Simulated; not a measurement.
Breaking the F1–F2 bond in F2 (multiplicity 1 held). Energies count from the point at 1.396 Å.


R- and RO- levels are restricted; in cc, def2 and unpolarised 6-31G sets they are followed outwards from rest. U- levels take the lowest unrestricted solution at each point, which mixes spins at long bonds. Active spaces are followed from rest. Levels need not reach the same state.

Cores are frozen in the correlated methods.

Programs: an electronic-structure code with Gaussian orbitals. Values without a source in brackets are computed.

Energies in eV.

```json
[
 {"R (Å)": "1.117", "R-wB97X-V/cc-pVTZ": "2.62", "U-SCS-MP2/cc-pVTZ": "1.78", "SC-NEVPT2 on CASSCF(14,8)/cc-pVTZ": "2.69", "FIC-MRCISD+Q on CASSCF(14,8)/cc-pVTZ": "2.79"},
 {"R (Å)": "1.257", "R-wB97X-V/cc-pVTZ": "0.42", "U-SCS-MP2/cc-pVTZ": "-0.48", "SC-NEVPT2 on CASSCF(14,8)/cc-pVTZ": "0.47", "FIC-MRCISD+Q on CASSCF(14,8)/cc-pVTZ": "0.55"},
 {"R (Å)": "1.396", "R-wB97X-V/cc-pVTZ": "0.00", "U-SCS-MP2/cc-pVTZ": "0.00", "SC-NEVPT2 on CASSCF(14,8)/cc-pVTZ": "0.00", "FIC-MRCISD+Q on CASSCF(14,8)/cc-pVTZ": "0.00"},
 {"R (Å)": "1.536", "R-wB97X-V/cc-pVTZ": "0.38", "U-SCS-MP2/cc-pVTZ": "0.69", "SC-NEVPT2 on CASSCF(14,8)/cc-pVTZ": "0.24", "FIC-MRCISD+Q on CASSCF(14,8)/cc-pVTZ": "0.14"},
 {"R (Å)": "1.676", "R-wB97X-V/cc-pVTZ": "1.09", "U-SCS-MP2/cc-pVTZ": "0.76", "SC-NEVPT2 on CASSCF(14,8)/cc-pVTZ": "0.67", "FIC-MRCISD+Q on CASSCF(14,8)/cc-pVTZ": "0.49"},
 {"R (Å)": "1.885", "R-wB97X-V/cc-pVTZ": "2.25", "U-SCS-MP2/cc-pVTZ": "0.69", "SC-NEVPT2 on CASSCF(14,8)/cc-pVTZ": "1.22", "FIC-MRCISD+Q on CASSCF(14,8)/cc-pVTZ": "0.95"},
 {"R (Å)": "2.095", "R-wB97X-V/cc-pVTZ": "3.29", "U-SCS-MP2/cc-pVTZ": "0.63", "SC-NEVPT2 on CASSCF(14,8)/cc-pVTZ": "1.53", "FIC-MRCISD+Q on CASSCF(14,8)/cc-pVTZ": "1.21"},
 {"R (Å)": "2.444", "R-wB97X-V/cc-pVTZ": "4.59", "U-SCS-MP2/cc-pVTZ": "0.58", "SC-NEVPT2 on CASSCF(14,8)/cc-pVTZ": "1.73", "FIC-MRCISD+Q on CASSCF(14,8)/cc-pVTZ": "1.38"},
 {"R (Å)": "2.793", "R-wB97X-V/cc-pVTZ": "5.47", "U-SCS-MP2/cc-pVTZ": "0.56", "SC-NEVPT2 on CASSCF(14,8)/cc-pVTZ": "1.78", "FIC-MRCISD+Q on CASSCF(14,8)/cc-pVTZ": "1.42"},
 {"R (Å)": "3.212", "R-wB97X-V/cc-pVTZ": "6.15", "U-SCS-MP2/cc-pVTZ": "0.56", "SC-NEVPT2 on CASSCF(14,8)/cc-pVTZ": "1.77", "FIC-MRCISD+Q on CASSCF(14,8)/cc-pVTZ": "1.43"},
 {"R (Å)": "3.770", "R-wB97X-V/cc-pVTZ": "6.70", "U-SCS-MP2/cc-pVTZ": "0.57", "SC-NEVPT2 on CASSCF(14,8)/cc-pVTZ": "1.78", "FIC-MRCISD+Q on CASSCF(14,8)/cc-pVTZ": "1.43"},
 {"R (Å)": "4.469", "R-wB97X-V/cc-pVTZ": "7.08", "U-SCS-MP2/cc-pVTZ": "0.57", "SC-NEVPT2 on CASSCF(14,8)/cc-pVTZ": "1.78", "FIC-MRCISD+Q on CASSCF(14,8)/cc-pVTZ": "1.43"},
 {"R (Å)": "5.586", "R-wB97X-V/cc-pVTZ": "7.43", "U-SCS-MP2/cc-pVTZ": "0.57", "SC-NEVPT2 on CASSCF(14,8)/cc-pVTZ": "1.78", "FIC-MRCISD+Q on CASSCF(14,8)/cc-pVTZ": "1.43"}
]
```

Doubts at one or more of the structures used: a restricted determinant that unrestricted orbitals would lower (R-wB97X-V/cc-pVTZ); a spin-contaminated determinant (U-SCS-MP2/cc-pVTZ).
